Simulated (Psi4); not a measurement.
# B3LYP/aug-cc-pVTZ (sweep point 11) run of Cl2 (chlorine)

What is the vertical electron affinity of Cl2 (chlorine) at B3LYP/aug-cc-pVTZ (sweep point 11)? The job is set up through a Python script.

The calculation is run with Psi4 1.11.

## Step 1: The system as given

The species is Cl2 (2 atoms), meant as a singlet with charge 0. As SMILES, `ClCl`. Geometry: relaxed at GFN2-xTB.

Bond lengths: Cl1–Cl2 2.016 Å.

## Step 2: The energy at B3LYP/aug-cc-pVTZ (sweep point 11)

Contents of cl2.py:

```python
import psi4

psi4.set_memory(1600000000)
psi4.set_num_threads(1)
psi4.core.set_output_file('cl2.out', False)

molecule = psi4.geometry("""
0 1
Cl     0.859850    -0.286310     0.440860
Cl    -0.859850     0.286310    -0.440860
symmetry c1
""")

options = {'basis': 'aug-cc-pVTZ', 'reference': 'rks', 'puream': True, 'scf_type': 'pk', 'dft_radial_points': 99, 'dft_spherical_points': 590}
psi4.set_options(options)

energy_value = psi4.energy("b3lyp")
print(f'total energy {energy_value:.8f} hartree = {energy_value * 27.211386:.5f} eV')
```

The run is started by

```
$ python cl2.py
```

cl2.out:

```text
[...]
  Running in c1 symmetry.
[...]
  Nuclear repulsion =   75.873834115185900
[...]
  Multiplicity = 1
[...]
  Nalpha       = 17
  Nbeta        = 17
[...]
    Number of basis functions: 100
[...]
   @RKS iter   1:  -920.42104350798627   -7.20826e-02   2.24849e-03 DIIS/ADIIS
[...]
   @RKS iter   6:  -920.43672419518248   -2.93932e-08   1.20672e-07 DIIS
[...]
    Orbital Energies [Eh]
    ---------------------
    Doubly Occupied:
       1A   -101.620113     2A   -101.620103     3A     -9.521252
       4A     -9.521213     5A     -7.288009     6A     -7.287874
       7A     -7.273864     8A     -7.273864     9A     -7.273858
      10A     -7.273858    11A     -0.935171    12A     -0.776252
      13A     -0.475830    14A     -0.412210    15A     -0.412210
      16A     -0.313624    17A     -0.313624
[...]
  @RKS Final Energy:  -920.43672419518248
   => Energetics <=
    Nuclear Repulsion Energy =             75.8738341151859004
    One-Electron Energy =               -1421.1375703313487975
    Two-Electron Energy =                 470.2822419151681288
    DFT Exchange-Correlation Energy =     -45.4552298941877169
    Empirical Dispersion Energy =           0.0000000000000000
    VV10 Nonlocal Energy =                  0.0000000000000000
    Total Energy =                       -920.4367241951824781
[...]
 Multipole Moments:
 ------------------------------------------------------------------------------------
     Multipole            Electronic (a.u.)      Nuclear  (a.u.)        Total (a.u.)
 ------------------------------------------------------------------------------------
 L = 1.  Multiply by 2.5417464519 to convert [e a0] to [Debye]
 Dipole X            :          0.0000000            0.0000000            0.0000000
 Dipole Y            :         -0.0000000            0.0000000           -0.0000000
 Dipole Z            :         -0.0000000            0.0000000           -0.0000000
 Magnitude           :                                                    0.0000000
[...]
```

The script printed:

```text
total energy -920.43672420 hartree = -25046.35899 eV
```

Wall time 12 s (1 thread of AMD EPYC 7R43 (Zen 3), shared host); peak memory 0.88 GiB.

## Step 3: The doublet anion at the same level

Contents of run.py:

```python
import psi4

psi4.set_memory('1600 MB')
psi4.set_num_threads(1)
psi4.set_output_file('psi4.out', False)

molecule = psi4.geometry("""
-1 2
Cl     0.859850    -0.286310     0.440860
Cl    -0.859850     0.286310    -0.440860
symmetry c1
""")

psi4.set_options({
    'basis': 'aug-cc-pVTZ',
    'reference': 'uks',
    'puream': True,
    'scf_type': 'pk',
    'dft_radial_points': 99,
    'dft_spherical_points': 590,
    'maxiter': 150,
})

E, wfn = psi4.energy('b3lyp', molecule=molecule, return_wfn=True)
print('E =', round(E, 9))
for k, v in sorted(psi4.core.scalar_variables().items()):
    print(f'{k:45s} {v:18.10f}')
```

The run is started by

```
$ python run.py
```

psi4.out:

```text
[...]
  Running in c1 symmetry.
[...]
  Nuclear repulsion =   75.873834115185900
[...]
  Multiplicity = 2
[...]
  Nalpha       = 18
  Nbeta        = 17
[...]
    Number of basis functions: 100
[...]
   @UKS iter   1:  -920.37553395872646   -2.65731e-02   4.34371e-03 DIIS/ADIIS
[...]
   @UKS iter   7:  -920.47709474429575   -1.15672e-07   7.30637e-07 DIIS
[...]
   @S^2 Observed:                7.522243843E-01
[...]
    Orbital Energies [Eh]
    ---------------------
    Alpha Occupied:
       1A   -101.327377     2A   -101.327367     3A     -9.233425
       4A     -9.233404     5A     -6.998670     6A     -6.998539
       7A     -6.987161     8A     -6.987161     9A     -6.987160
      10A     -6.987160    11A     -0.673261    12A     -0.521172
      13A     -0.227499    14A     -0.160198    15A     -0.160198
      16A     -0.061987    17A     -0.061987    18A      0.046191
    Alpha Virtual:
      19A      0.167715    20A      0.188077    21A      0.204821
      22A      0.204821    23A      0.224982    24A      0.224982
      25A      0.230316    26A      0.330690    27A      0.377729
[...]
  @UKS Final Energy:  -920.47709474429575
   => Energetics <=
    Nuclear Repulsion Energy =             75.8738341151859004
    One-Electron Energy =               -1430.5700605584318055
    Two-Electron Energy =                 479.9143861950780661
    DFT Exchange-Correlation Energy =     -45.6952544961278306
    Empirical Dispersion Energy =           0.0000000000000000
    VV10 Nonlocal Energy =                  0.0000000000000000
    Total Energy =                       -920.4770947442956412
[...]
 Multipole Moments:
 ------------------------------------------------------------------------------------
     Multipole            Electronic (a.u.)      Nuclear  (a.u.)        Total (a.u.)
 ------------------------------------------------------------------------------------
 L = 1.  Multiply by 2.5417464519 to convert [e a0] to [Debye]
 Dipole X            :          0.0000000            0.0000000            0.0000000
 Dipole Y            :          0.0000000            0.0000000            0.0000000
 Dipole Z            :          0.0000000            0.0000000            0.0000000
 Magnitude           :                                                    0.0000000
[...]
```

On the terminal:

```text
E = -920.477094744
CURRENT ENERGY                                   -920.4770947443
CURRENT REFERENCE ENERGY                         -920.4770947443
DD SOLVATION ENERGY                                 0.0000000000
DFT FUNCTIONAL TOTAL ENERGY                      -920.4770947443
DFT TOTAL ENERGY                                 -920.4770947443
DFT VV10 ENERGY                                     0.0000000000
DFT XC ENERGY                                     -45.6952544961
GRID ELECTRONS ALPHA                               17.9999998244
GRID ELECTRONS BETA                                16.9999998243
GRID ELECTRONS TOTAL                               34.9999996488
NUCLEAR REPULSION ENERGY                           75.8738341152
ONE-ELECTRON ENERGY                             -1430.5700605584
PCM POLARIZATION ENERGY                             0.0000000000
PE ENERGY                                           0.0000000000
SCF ITERATION ENERGY                             -920.4770947443
SCF ITERATIONS                                      7.0000000000
SCF TOTAL ENERGY                                 -920.4770947443
TWO-ELECTRON ENERGY                               479.9143861951
XC GRID RADIAL POINTS                              99.0000000000
XC GRID SPHERICAL POINTS                          590.0000000000
XC GRID TOTAL POINTS                           113080.0000000000
```

It took 16 s on 1 thread of AMD EPYC 7R43 (Zen 3), shared host; peak memory 0.88 GiB.

## Step 4: Summary of results

Level: B3LYP/aug-cc-pVTZ (sweep point 11).

```
                                         quantity          value
                        singlet Cl2: total energy  -920.43672 Eh
                       singlet Cl2: dipole moment         0.00 D
                         singlet Cl2: HOMO energy       -8.53 eV
                         singlet Cl2: LUMO energy       -3.65 eV
                       singlet Cl2: HOMO–LUMO gap        4.89 eV
                      doublet anion: total energy  -920.47709 Eh
doublet anion: HOMO energy (highest over α and β)        1.26 eV
 doublet anion: LUMO energy (lowest over α and β)        3.37 eV
                              doublet anion: ⟨S²⟩          0.752
vertical electron affinity (to the doublet anion)       1.099 eV
```

What this shows: At fixed nuclei the extra electron is bound by 1.10 eV (106 kJ/mol). The HOMO (doublet anion) lies at positive energy, 1.26 eV; only total energies tell whether the electron is bound.
